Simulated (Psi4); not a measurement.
# N2H (dinitrogen monohydride) at UTPSS/def2-TZVPD (sweep point 4)

What is the vertical doublet–quartet gap of N2H (dinitrogen monohydride) at UTPSS/def2-TZVPD (sweep point 4)? 

The results are computed with Psi4 1.11.

**1. Starting point**

N2H: 3 atoms, total charge 0, spin state doublet. SMILES: `[N]=N`. The coordinates come from a GFN2-xTB relaxation.

Bond lengths: N1–N2 1.164 Å, N2–H3 1.037 Å. Angles: N1–N2–H3 124.8°.

**2. A single-point energy at UTPSS/def2-TZVPD (sweep point 4)**

File hn2.in:

```
memory 1600 mb

molecule {
  0 2
  N      1.35155102    -1.21025620     0.61457673
  N     -0.45950580    -0.35031743    -0.28863677
  H     -0.89202632     1.56057363    -0.32593996
  units bohr
  symmetry c1
}

set globals {
  reference            uks
  puream               true
  scf_type             pk
  dft_radial_points    99
  dft_spherical_points 590
  maxiter              150
}

energy("tpss/def2-TZVPD")
```

On the command line:

```bash
$ psi4 -i hn2.in -o hn2.out -n 1
```

hn2.out, cut to the lines that bear on the results:

```text
[...]
  Running in c1 symmetry.
[...]
  Nuclear repulsion =   27.754370123458202
[...]
  Multiplicity = 2
[...]
  Nalpha       = 8
  Nbeta        = 7
[...]
    Number of basis functions: 83
[...]
   @UKS iter   1:  -109.97038134707793   -2.47295e-01   6.45919e-03 DIIS/ADIIS
[...]
   @UKS iter   9:  -110.09560140892306   -1.00917e-07   9.71161e-07 DIIS
[...]
   @S^2 Observed:                7.543435313E-01
[...]
    Orbital Energies [Eh]
    ---------------------
    Alpha Occupied:
       1A    -14.186070     2A    -14.173075     3A     -1.010447
       4A     -0.642813     5A     -0.440806     6A     -0.399083
       7A     -0.382279     8A     -0.172400
    Alpha Virtual:
       9A     -0.088450    10A      0.000614    11A      0.068142
      12A      0.091843    13A      0.112535    14A      0.143049
      15A      0.204461    16A      0.240437    17A      0.251270
      18A      0.256384    19A      0.281361    20A      0.310509
      21A      0.326718    22A      0.368868    23A      0.387611
      24A      0.405030    25A      0.413599    26A      0.445362
[...]
  @UKS Final Energy:  -110.09560140892306
   => Energetics <=
    Nuclear Repulsion Energy =             27.7543701234582016
    One-Electron Energy =                -203.5110934978189050
    Two-Electron Energy =                  79.7820204628762610
    DFT Exchange-Correlation Energy =     -14.1208984974386045
    Empirical Dispersion Energy =           0.0000000000000000
    VV10 Nonlocal Energy =                  0.0000000000000000
    Total Energy =                       -110.0956014089230592
[...]
 Multipole Moments:
 ------------------------------------------------------------------------------------
     Multipole            Electronic (a.u.)      Nuclear  (a.u.)        Total (a.u.)
 ------------------------------------------------------------------------------------
 L = 1.  Multiply by 2.5417464519 to convert [e a0] to [Debye]
 Dipole X            :          0.3222206           -0.6745231           -0.3523024
 Dipole Y            :         -0.4519421            1.1258897            0.6739476
 Dipole Z            :         -0.0000000           -0.0000000           -0.0000000
 Magnitude           :                                                    0.7604751
[...]
```

Wall time 24 s (1 thread of Intel Xeon Platinum 8375C at 2.90GHz (Ice Lake), shared host); peak memory 0.8 GiB.

**3. The quartet at the same level**

File job.in:

```
memory 1600 MB

molecule geom {
  0 4
  N      1.35155102    -1.21025620     0.61457673
  N     -0.45950580    -0.35031743    -0.28863677
  H     -0.89202632     1.56057363    -0.32593996
  units au
  symmetry c1
}

set globals {
  basis def2-TZVPD
  reference uks
  puream true
  scf_type pk
  dft_radial_points 99
  dft_spherical_points 590
  maxiter 150
}

e = energy("tpss")
```

On the command line:

```bash
$ psi4 job.in job.out -n 1
```

job.out, cut to the lines that bear on the results:

```text
[...]
  Running in c1 symmetry.
[...]
  Nuclear repulsion =   27.754370123458202
[...]
  Multiplicity = 4
[...]
  Nalpha       = 9
  Nbeta        = 6
[...]
    Number of basis functions: 83
[...]
   @UKS iter   1:  -109.74407973154028   -2.09932e-02   6.63179e-03 DIIS/ADIIS
[...]
   @UKS iter  11:  -109.87263280006250   -4.73820e-09   1.21524e-07 DIIS
[...]
   @S^2 Observed:                3.756293970E+00
[...]
    Orbital Energies [Eh]
    ---------------------
    Alpha Occupied:
       1A    -14.186877     2A    -14.176388     3A     -1.031340
       4A     -0.657805     5A     -0.462276     6A     -0.444301
       7A     -0.418611     8A     -0.196439     9A     -0.124059
    Alpha Virtual:
      10A      0.001807    11A      0.061014    12A      0.086987
      13A      0.114653    14A      0.140364    15A      0.202703
      16A      0.237255    17A      0.244859    18A      0.250300
      19A      0.267658    20A      0.301391    21A      0.316384
      22A      0.362841    23A      0.381282    24A      0.397010
      25A      0.409829    26A      0.429929    27A      0.481559
[...]
  @UKS Final Energy:  -109.87263280006250
   => Energetics <=
    Nuclear Repulsion Energy =             27.7543701234582016
    One-Electron Energy =                -203.2489387459310421
    Two-Electron Energy =                  79.8117823286596320
    DFT Exchange-Correlation Energy =     -14.1898465062492800
    Empirical Dispersion Energy =           0.0000000000000000
    VV10 Nonlocal Energy =                  0.0000000000000000
    Total Energy =                       -109.8726328000625045
[...]
 Multipole Moments:
 ------------------------------------------------------------------------------------
     Multipole            Electronic (a.u.)      Nuclear  (a.u.)        Total (a.u.)
 ------------------------------------------------------------------------------------
 L = 1.  Multiply by 2.5417464519 to convert [e a0] to [Debye]
 Dipole X            :          0.3226700           -0.6745231           -0.3518531
 Dipole Y            :         -0.7722608            1.1258897            0.3536289
 Dipole Z            :          0.0000000           -0.0000000            0.0000000
 Magnitude           :                                                    0.4988527
[...]
```

It took 29 s on 1 thread of Intel Xeon Platinum 8375C at 2.90GHz (Ice Lake), shared host; peak memory 0.79 GiB.

**4. What came out**

Level: UTPSS/def2-TZVPD (sweep point 4).

| quantity | value |
| --- | --- |
| doublet: total energy | -110.09560 Eh |
| doublet: dipole moment | 1.93 D |
| doublet: HOMO energy (highest over α and β) | -4.69 eV |
| doublet: LUMO energy (lowest over α and β) | -2.59 eV |
| doublet: ⟨S²⟩ | 0.754 |
| quartet: total energy | -109.87263 Eh |
| quartet: dipole moment | 1.27 D |
| quartet: HOMO energy (highest over α and β) | -3.38 eV |
| quartet: ⟨S²⟩ | 3.756 |
| vertical energy of the quartet above the doublet | 6.067 eV |

**Reading.** At this shape the quartet lies 6.07 eV (140 kcal/mol) above the doublet.
